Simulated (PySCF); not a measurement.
# C3H4ClF (SMILES C/C(F)=C/Cl) at 6 levels

Aim: a comparison of 6 runs (HF/STO-3G, HF/def2-SVP, TPSS/6-31G, B3LYP/6-31G*, PBE0/cc-pVDZ, MP2/aug-cc-pVDZ) of C3H4ClF. Input form: a Python script.

The results are computed with PySCF 2.14.0.

### 1 The molecule

C3H4ClF has 9 atoms, charge 0, and is taken as a singlet. As SMILES, `C/C(F)=C/Cl`. The coordinates come from a GFN2-xTB relaxation.

Bond lengths: C1–C2 1.495 Å, C2–F3 1.348 Å, C2–C4 1.326 Å, C4–Cl5 1.719 Å, C1–H6 1.088 Å, C1–H7 1.086 Å, C1–H8 1.088 Å, C4–H9 1.077 Å. Some angles: C1–C2–F3 113.9°, C1–C2–C4 125.7°, F3–C2–C4 120.4°, C2–C4–Cl5 124.0°, C2–C1–H6 110.7°, C2–C1–H7 109.0°, C2–C1–H8 110.8°, C2–C4–H9 120.9°, Cl5–C4–H9 115.1°, H6–C1–H7 108.9°.

### 2 Energy and forces at HF/STO-3G (run 1)

The input, run.py:

```python
from pyscf import gto

molecule = gto.M(
    atom=[
    ('C', (0.184690, -1.195050, 0.075240)),
    ('C', (0.302620, 0.264040, -0.226810)),
    ('F', (1.399290, 0.587680, -0.941010)),
    ('C', (-0.555540, 1.203200, 0.147980)),
    ('Cl', (-0.375860, 2.872680, -0.222160)),
    ('H', (0.211920, -1.369840, 1.148820)),
    ('H', (1.014790, -1.720860, -0.388250)),
    ('H', (-0.749080, -1.595200, -0.313660)),
    ('H', (-1.432840, 0.953350, 0.719830)),
],
    spin=0,
    charge=0,
    verbose=3,
    max_memory=1860,
    basis='sto-3g',
)

mf = molecule.RHF()
mf.conv_tol = 1e-10
mf.kernel()
if not mf.converged:
    mf = mf.newton().run(mf.mo_coeff, mf.mo_occ)

e_final = mf.e_tot
print('Final energy', e_final)
grad = mf.nuc_grad_method().kernel()
dip = mf.dip_moment()
pop, q = mf.mulliken_pop()
```

Command:

```console
$ OMP_NUM_THREADS=1 python run.py
```

Log:

```text
converged SCF energy = -667.118586881424
Final energy -667.118586881424
--------------- RHF gradients ---------------
         x                y                z
0 C     0.0069934686     0.0256781311    -0.0082863285
1 C     0.0014675100    -0.0365921161     0.0045507987
2 F    -0.0072035105    -0.0029290792     0.0049006265
3 C     0.0006833185     0.0467831315    -0.0075740282
4 Cl    -0.0053918156    -0.0360648151     0.0088742492
5 H    -0.0002179276     0.0014525798     0.0010273480
6 H     0.0009343707     0.0006279347    -0.0006343520
7 H    -0.0011737905     0.0012199992    -0.0005945711
8 H     0.0039083765    -0.0001757658    -0.0022637425
----------------------------------------------
Dipole moment(X, Y, Z, Debye): -0.58513, -2.84481,  0.80153
 ** Mulliken pop  **
pop of  0 C 1s            1.99194
pop of  0 C 2s            1.18243
pop of  0 C 2px           1.04483
pop of  0 C 2py           0.94280
pop of  0 C 2pz           1.03916
pop of  1 C 1s            1.99326
pop of  1 C 2s            1.11364
pop of  1 C 2px           0.84015
pop of  1 C 2py           0.96297
pop of  1 C 2pz           0.91769
pop of  2 F 1s            1.99903
pop of  2 F 2s            1.94145
pop of  2 F 2px           1.50491
pop of  2 F 2py           1.93429
pop of  2 F 2pz           1.74369
pop of  3 C 1s            1.99289
pop of  3 C 2s            1.14336
pop of  3 C 2px           1.04449
pop of  3 C 2py           0.79676
pop of  3 C 2pz           1.10185
pop of  4 Cl 1s           1.99997
pop of  4 Cl 2s           1.99878
pop of  4 Cl 3s           1.94917
pop of  4 Cl 2px          1.99957
pop of  4 Cl 2py          1.98889
pop of  4 Cl 2pz          1.99903
pop of  4 Cl 3px          1.97415
pop of  4 Cl 3py          1.27602
pop of  4 Cl 3pz          1.93746
pop of  5 H 1s            0.91450
pop of  6 H 1s            0.91212
pop of  7 H 1s            0.91464
pop of  8 H 1s            0.90412
 ** Mulliken atomic charges  **
charge of    0C =     -0.20116
charge of    1C =      0.17230
charge of    2F =     -0.12336
charge of    3C =     -0.07935
charge of    4Cl =     -0.12304
charge of    5H =      0.08550
charge of    6H =      0.08788
charge of    7H =      0.08536
charge of    8H =      0.09588
```

It took 2.6 s on 1 thread of Intel Xeon at 2.70GHz, shared host; peak memory 0.12 GiB.

### 3 Energy and gradient at HF/def2-SVP (run 2)

The input, calc.py:

```python
# C/C(F)=C/Cl
import pyscf.grad
from pyscf import gto, scf

mol = gto.M(
    atom='''
C    0.184690  -1.195050   0.075240
C    0.302620   0.264040  -0.226810
F    1.399290   0.587680  -0.941010
C   -0.555540   1.203200   0.147980
Cl  -0.375860   2.872680  -0.222160
H    0.211920  -1.369840   1.148820
H    1.014790  -1.720860  -0.388250
H   -0.749080  -1.595200  -0.313660
H   -1.432840   0.953350   0.719830
''',
    max_memory=1860,
    verbose=4,
    basis='def2-svp',
    spin=0,
)

calc0 = scf.RHF(mol)
calc0.conv_tol = 1e-10
calc0.kernel()
if not calc0.converged:
    calc0 = calc0.newton().run(calc0.mo_coeff, calc0.mo_occ)

energy = calc0.e_tot
print('E = %.10f Eh' % energy)
grad = calc0.Gradients().kernel()
dip = calc0.dip_moment()
pop, q = calc0.mulliken_pop()
```

Command:

```console
$ OMP_NUM_THREADS=1 python calc.py
```

Log:

```text
PySCF version 2.14.0

[... 65 lines left out ...]
converged SCF energy = -674.523914299383
[... 12 lines left out ...]
Dipole moment(X, Y, Z, Debye): -1.26668, -2.65095,  1.18688
[... 65 lines left out ...]
pop of  4 Cl 3py          0.56301
pop of  4 Cl 3pz          0.76164
pop of  4 Cl 4px          1.19617
pop of  4 Cl 4py          0.73210
pop of  4 Cl 4pz          1.17536
pop of  4 Cl 3dxy         0.00614
pop of  4 Cl 3dyz         0.01030
pop of  4 Cl 3dz^2        0.00630
pop of  4 Cl 3dxz         0.00039
pop of  4 Cl 3dx2-y2      0.01974
pop of  5 H 1s            0.74960
pop of  5 H 2s            0.15464
pop of  5 H 2px           0.00433
pop of  5 H 2py           0.00395
pop of  5 H 2pz           0.01835
pop of  6 H 1s            0.74788
pop of  6 H 2s            0.15564
pop of  6 H 2px           0.01284
pop of  6 H 2py           0.00662
pop of  6 H 2pz           0.00678
pop of  7 H 1s            0.75000
pop of  7 H 2s            0.15542
pop of  7 H 2px           0.01479
pop of  7 H 2py           0.00560
pop of  7 H 2pz           0.00623
pop of  8 H 1s            0.74804
pop of  8 H 2s            0.13971
pop of  8 H 2px           0.01493
pop of  8 H 2py           0.00303
pop of  8 H 2pz           0.00918
 ** Mulliken atomic charges  **
charge of    0C =     -0.01059
charge of    1C =      0.25104
charge of    2F =     -0.32986
charge of    3C =     -0.06430
charge of    4Cl =     -0.13873
charge of    5H =      0.06913
charge of    6H =      0.07024
charge of    7H =      0.06797
charge of    8H =      0.08511
```

It took 7.2 s on 1 thread of Intel Xeon at 2.70GHz, shared host; peak memory 0.19 GiB.

Runs 3 to 5 aren't shown in full; the table further down has their settings and results.

### 4 Energy and forces at MP2/aug-cc-pVDZ (run 6)

The input, run.py:

```python
# C/C(F)=C/Cl
from pyscf import gto, scf, mp

mol = gto.Mole()
mol.atom = '''
C    0.184690  -1.195050   0.075240
C    0.302620   0.264040  -0.226810
F    1.399290   0.587680  -0.941010
C   -0.555540   1.203200   0.147980
Cl  -0.375860   2.872680  -0.222160
H    0.211920  -1.369840   1.148820
H    1.014790  -1.720860  -0.388250
H   -0.749080  -1.595200  -0.313660
H   -1.432840   0.953350   0.719830
'''
mol.charge = 0
mol.verbose = 3
mol.basis = 'aug-cc-pvdz'
mol.spin = 0
mol.max_memory = 1860
mol.build()

mf = scf.RHF(mol)
mf.conv_tol = 1e-10
mf.kernel()
if not mf.converged:
    mf = mf.newton().run(mf.mo_coeff, mf.mo_occ)

pt = mp.MP2(mf, frozen=9).run()
e_tot = pt.e_tot
print('E = %.10f Eh' % e_tot)
grad = pt.nuc_grad_method().kernel()
mf.analyze()
```

Command:

```console
$ OMP_NUM_THREADS=1 python run.py
```

Log:

```text
converged SCF energy = -674.870066644356
[... 23 lines left out ...]
MO #12  energy= -1.0710506929536   occ= 2
[... 12 lines left out ...]
MO #25  energy= 0.0312447366744673 occ= 0
[... 12 lines left out ...]
MO #38  energy= 0.169860648928665  occ= 0
[... 12 lines left out ...]
MO #51  energy= 0.34645085849487   occ= 0
[... 12 lines left out ...]
MO #64  energy= 0.530914264605379  occ= 0
[... 12 lines left out ...]
MO #77  energy= 0.702392281537237  occ= 0
[... 12 lines left out ...]
MO #90  energy= 1.02998449538794   occ= 0
[... 12 lines left out ...]
MO #103 energy= 1.40864898300068   occ= 0
[... 12 lines left out ...]
MO #116 energy= 1.74804729905903   occ= 0
[... 12 lines left out ...]
MO #129 energy= 2.13743842088328   occ= 0
[... 12 lines left out ...]
MO #142 energy= 2.74139137556898   occ= 0
[... 12 lines left out ...]
MO #155 energy= 5.15442185912221   occ= 0
[... 10 lines left out ...]
Dipole moment(X, Y, Z, Debye): -1.16293, -2.68621,  1.12753
```

Wall time 1.9 min (1 thread of Intel Xeon at 2.70GHz, shared host); peak memory 1.8 GiB.

### 5 The series

```
run                               level  integration grid  Cartesian functions  energy (Eh)  dipole moment (D) of the reference  HOMO energy (eV)  LUMO energy (eV)  wall time
  1                           HF/STO-3G                 –                   no  -667.118587                                3.01             -8.03              7.70      2.6 s
  2                         HF/def2-SVP                 –                   no  -674.523914                                3.17             -9.72              4.11      7.2 s
  3                          TPSS/6-31G                 5                   no  -676.700035                                3.06             -5.76             -0.48       35 s
  4  B3LYP/6-31G* (Cartesian functions)                 5                  yes  -676.733584                                2.79             -6.55              0.26       47 s
  5                        PBE0/cc-pVDZ                 5                   no  -676.368029                                2.74             -6.89              0.30       43 s
  6                     MP2/aug-cc-pVDZ                 –                   no  -675.638965                                3.14             -9.78              0.85    1.9 min
```

### 6 Summary of results

| quantity | value |
| --- | --- |
| run 6: total energy | -675.63896 Eh |
| run 6: dipole moment (Hartree–Fock density) | 3.14 D |
| run 6: HOMO energy (Hartree–Fock orbitals) | -9.78 eV |
| run 6: LUMO energy (Hartree–Fock orbitals) | 0.85 eV |
| run 6: HOMO–LUMO gap (Hartree–Fock orbitals) | 10.63 eV |
| run 6: correlation energy (9 core orbitals frozen) | -768.9 mEh |
| run 6: largest force on an atom | 0.835 eV/Å |

Over runs 1, 2, 3, 4, 5 the dipole moment (its size) runs from 2.74 D (PBE0/cc-pVDZ) to 3.17 D (HF/def2-SVP). The two ends differ in method and basis. Over runs 1, 2, 3, 4, 5 the HOMO–LUMO gap runs from 5.28 eV (TPSS/6-31G) to 15.73 eV (HF/STO-3G). Totals of different functionals can't be ranked against each other. In run 1 the basis is minimal, so the values are rough. All runs together took 4.1 min, the longest 1.9 min.
